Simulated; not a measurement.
How an unstable IrRu structure lowers its energy

Level of theory: DFT PBE, scalar-relativistic, plane waves, PAW.

The start was the rock salt type (Fm-3m, No. 225), relaxed within its symmetry. A cell of 8 atoms (4 times the primitive one) was then disturbed at random, relaxed without symmetry and relaxed once more on a fine mesh. For metals, differences of a few meV/atom aren't resolved. Spin–orbit coupling is left out.

Before:

Space group Fm-3m (No. 225). a = 5.090 Å, b = 5.090 Å, c = 5.090 Å, α = 90.00°, β = 90.00°, γ = 90.00°
| atom | site | symmetry | x | y | z |
| --- | --- | --- | --- | --- | --- |
| Ru | 4b | m-3m | 0.5000 | 0.0000 | 0.0000 |
| Ir | 4a | m-3m | 0.0000 | 0.0000 | 0.0000 |

After:

```cif
data_structure
_symmetry_space_group_name_H-M 'Pmma'
_symmetry_Int_Tables_number 51
_cell_length_a 4.3472
_cell_length_b 2.7366
_cell_length_c 4.7491
_cell_angle_alpha 90.000
_cell_angle_beta 90.000
_cell_angle_gamma 90.000
_cell_volume 56.50
loop_
_atom_site_label
_atom_site_type_symbol
_atom_site_symmetry_multiplicity
_atom_site_Wyckoff_symbol
_atom_site_fract_x
_atom_site_fract_y
_atom_site_fract_z
_atom_site_occupancy
Ru1 Ru 2 e 0.75000 0.00000 0.16559 1
Ir1 Ir 2 f 0.75000 0.50000 0.66758 1
```

**Question.** Is this a distortion of the same structure or a reconstruction, and what lowers the energy?

**Answer.** A reconstruction, from Fm-3m (No. 225) to Pmma (No. 51). Ru–Ru bonds form, at 2.68 Å where the closest pair was 3.60 Å apart; each Ir has on average 8 Ru contacts in place of 6, longer on average (2.54 → 2.71 Å); Ir–Ir bonds form, at 2.69 Å where the closest pair was 3.60 Å apart. The result is the AuCd (B19) structure.

**Question.** What does it gain?

**Answer.** 1133 meV/atom, with the volume going from 16.48 to 14.12 Å³/atom. Against the elements the energy goes from 1.08 to -0.05 eV/atom.

Cost: 4 runs of about 9.3 core-minutes in all, on Intel Xeon 6975P-C (Granite Rapids) (shared hosts).